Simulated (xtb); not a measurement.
# C3H6NO (SMILES [H]/N=C(/C)O[CH2]): GFN2-xTB

Aim: the vertical ionisation energy of C3H6NO at GFN2-xTB, from 2 runs. 

The calculation is run with xtb 6.7.1.

15 further runs of the same task are left out: 15 set aside as unsound or not needed.

**1. The system as given**

C3H6NO: 11 atoms, total charge 0, spin state doublet. SMILES: `[H]/N=C(/C)O[CH2]`. The coordinates come from a GFN2-xTB relaxation. This is one conformer, not always the lowest.

Bond lengths: C1–O2 1.337 Å, O2–C3 1.365 Å, C3–C4 1.497 Å, C3–N5 1.260 Å, C1–H6 1.074 Å, C1–H7 1.070 Å, C4–H8 1.088 Å, C4–H9 1.088 Å, C4–H10 1.084 Å, N5–H11 1.015 Å. Some angles: C1–O2–C3 123.4°, O2–C3–C4 110.7°, O2–C3–N5 128.6°, C4–C3–N5 120.7°, O2–C1–H6 122.4°, O2–C1–H7 115.0°, C3–C4–H8 109.8°, C3–C4–H9 110.0°, C3–C4–H10 109.0°, C3–N5–H11 116.7°.

**2. Energy and gradient at GFN2-xTB**

The input, in.coord:

```
$coord angs
    -0.8240000     1.2587800    -1.3081300  C
     0.0374600     0.8701900    -0.3627100  O
     0.0182300    -0.3698000     0.2067500  C
     1.1228100    -0.5110600     1.2065700  C
    -0.7752300    -1.3230300    -0.0140600  N
    -1.5683600     0.6003100    -1.7141800  H
    -0.6929800     2.2627600    -1.6528400  H
     2.0859800    -0.4546700     0.7029900  H
     1.0711800     0.2966300     1.9333000  H
     1.0276200    -1.4686800     1.7056500  H
    -1.5027100    -1.1614300    -0.7033300  H
$end
```

Started as:

```console
$ xtb --chrg 0 --uhf 1 --gfn2 --grad -- in.coord | tee run.log
```

Standard output:

```text
* xtb version 6.7.1
[...]
          :  # basis functions                  26          :
[...]
          :  # electrons                        29          :
[...]
          :  Hamiltonian                  GFN2-xTB          :
[...]
          :  net charge                          0          :
          :  unpaired electrons                  1          :
[...]
   *** convergence criteria satisfied after 11 iterations ***
[...]
         ::                     SUMMARY                     ::
         :::::::::::::::::::::::::::::::::::::::::::::::::::::
         :: total energy             -16.376206819306 Eh    ::
         :: gradient norm              0.000770457140 Eh/a0 ::
         :: HOMO-LUMO gap              3.015239733793 eV    ::
         ::.................................................::
         :: SCC energy               -16.570766252937 Eh    ::
         :: -> isotropic ES            0.023469605894 Eh    ::
         :: -> anisotropic ES          0.003277371458 Eh    ::
         :: -> anisotropic XC          0.010736559790 Eh    ::
         :: -> dispersion             -0.005146682237 Eh    ::
         :: repulsion energy           0.194559433631 Eh    ::
         :: add. restraining           0.000000000000 Eh    ::
         :: total charge               0.000000000000 e     ::
         :::::::::::::::::::::::::::::::::::::::::::::::::::::
[...]
        15        1.0000           -0.3160332              -8.5997 (HOMO)
        16                         -0.2052252              -5.5845 (LUMO)
[...]
     #   Z          covCN         q      C6AA      α(0)
     1   6          2.729     0.004    27.906     8.648
     2   8          1.709    -0.195    17.252     5.608
     3   6          2.763     0.236    23.056     7.863
     4   6          3.759    -0.130    23.041     6.843
     5   7          1.777    -0.369    30.448     8.171
     6   1          0.926     0.038     2.473     2.459
     7   1          0.927     0.058     2.221     2.331
     8   1          0.925     0.068     2.109     2.271
     9   1          0.925     0.067     2.117     2.275
    10   1          0.925     0.078     2.001     2.212
    11   1          0.860     0.144     1.440     1.880
[...]
     #   Z sym  total        # sym  WBO       # sym  WBO       # sym  WBO
 ---------------------------------------------------------------------------
     1   6      3.373 --     2      1.240     7      0.975     6      0.968
     2   8      2.444 --     1      1.240     3      1.037     5      0.126
     3   6      3.924 --     5      1.780     2      1.037     4      1.009
     4   6      3.992 --     3      1.009    10      0.982     9      0.969
                             8      0.966
     5   7      3.000 --     3      1.780    11      0.940     2      0.126
     6   1      0.999 --     1      0.968
     7   1      0.996 --     1      0.975
     8   1      0.995 --     4      0.966
     9   1      0.995 --     4      0.969
    10   1      0.994 --     4      0.982
    11   1      0.979 --     5      0.940
 ---------------------------------------------------------------------------
[...]
molecular dipole:
                 x           y           z       tot (Debye)
 q only:        0.209       0.311       0.019
   full:        0.115       0.643      -0.238       1.766
molecular quadrupole (traceless):
[...]
          | TOTAL ENERGY              -16.376206819306 Eh   |
          | GRADIENT NORM               0.000770457140 Eh/α |
          | HOMO-LUMO GAP               3.015239733793 eV   |
           -------------------------------------------------
[...]
```

Standard error:

```text
normal termination of xtb
```

Wall time 0.022 s (1 thread of Arm Neoverse V1, shared host).

**3. The singlet cation**

The input, start.xyz:

```xyz
11

C     -0.82400000     1.25878000    -1.30813000
O      0.03746000     0.87019000    -0.36271000
C      0.01823000    -0.36980000     0.20675000
C      1.12281000    -0.51106000     1.20657000
N     -0.77523000    -1.32303000    -0.01406000
H     -1.56836000     0.60031000    -1.71418000
H     -0.69298000     2.26276000    -1.65284000
H      2.08598000    -0.45467000     0.70299000
H      1.07118000     0.29663000     1.93330000
H      1.02762000    -1.46868000     1.70565000
H     -1.50271000    -1.16143000    -0.70333000
```

Started as:

```console
$ xtb start.xyz --chrg 1 --json --grad --gfn 2 > xtb.out 2> xtb.err
```

Standard output, cut to the lines that bear on the results:

```text
* xtb version 6.7.1
[...]
          :  # basis functions                  26          :
[...]
          :  # electrons                        28          :
[...]
          :  Hamiltonian                  GFN2-xTB          :
[...]
          :  net charge                          1          :
          :  unpaired electrons                  0          :
[...]
   *** convergence criteria satisfied after 15 iterations ***
[...]
         ::                     SUMMARY                     ::
         :::::::::::::::::::::::::::::::::::::::::::::::::::::
         :: total energy             -15.911828356609 Eh    ::
         :: gradient norm              0.154559778543 Eh/a0 ::
         :: HOMO-LUMO gap              0.216001083548 eV    ::
         ::.................................................::
         :: SCC energy               -16.106387790240 Eh    ::
         :: -> isotropic ES            0.121910661213 Eh    ::
         :: -> anisotropic ES         -0.005325490099 Eh    ::
         :: -> anisotropic XC          0.016930115534 Eh    ::
         :: -> dispersion             -0.004311426201 Eh    ::
         :: repulsion energy           0.194559433631 Eh    ::
         :: add. restraining           0.000000000000 Eh    ::
         :: total charge               1.000000000000 e     ::
         :::::::::::::::::::::::::::::::::::::::::::::::::::::
[...]
        14        1.9698           -0.6172077             -16.7951 (HOMO)
        15        0.0302           -0.6092698             -16.5791 (LUMO)
[...]
molecular dipole:
                 x           y           z       tot (Debye)
 q only:       -0.538       1.088      -1.003
   full:       -0.710       1.453      -1.336       5.331
molecular quadrupole (traceless):
[...]
          | TOTAL ENERGY              -15.911828356609 Eh   |
          | GRADIENT NORM               0.154559778543 Eh/α |
          | HOMO-LUMO GAP               0.216001083548 eV   |
           -------------------------------------------------
[...]
```

Standard error:

```text
normal termination of xtb
```

It took 0.021 s on 1 thread of Arm Neoverse V1, shared host.

**4. Summary of results**

Level: GFN2-xTB.

| quantity | value |
| --- | --- |
| doublet C3H6NO: total energy | -16.37621 Eh |
| doublet C3H6NO: dipole moment | 1.77 D |
| doublet C3H6NO: HOMO energy (partly filled) | -8.60 eV |
| doublet C3H6NO: LUMO energy | -5.58 eV |
| doublet C3H6NO: dispersion energy | -13.51 kJ/mol |
| doublet C3H6NO: largest force on an atom | 0.030 eV/Å |
| doublet C3H6NO: mean polarisability (D4 model) | 50.6 bohr³ |
| singlet cation: total energy | -15.91183 Eh |
| singlet cation: HOMO energy | -16.80 eV |
| singlet cation: LUMO energy | -16.58 eV |
| singlet cation: HOMO–LUMO gap | 0.22 eV |
| singlet cation: dispersion energy | -11.32 kJ/mol |
| singlet cation: largest force on an atom | 5.535 eV/Å |
| singlet cation: mean polarisability (D4 model) | 46.4 bohr³ |
| vertical ionisation energy (to the singlet cation) | 12.636 eV |

**Reading.** Removing an electron at fixed nuclei costs 12.64 eV (1219 kJ/mol). Only the singlet of the ionised species was computed; a triplet could lie lower. No empirical shift is applied, and without it xTB methods put this difference several eV too high. Mulliken charges (doublet C3H6NO) run from -0.37 on N5 to +0.24 on C3. Mulliken charges (singlet cation) run from -0.22 on N5 to +0.24 on C3.
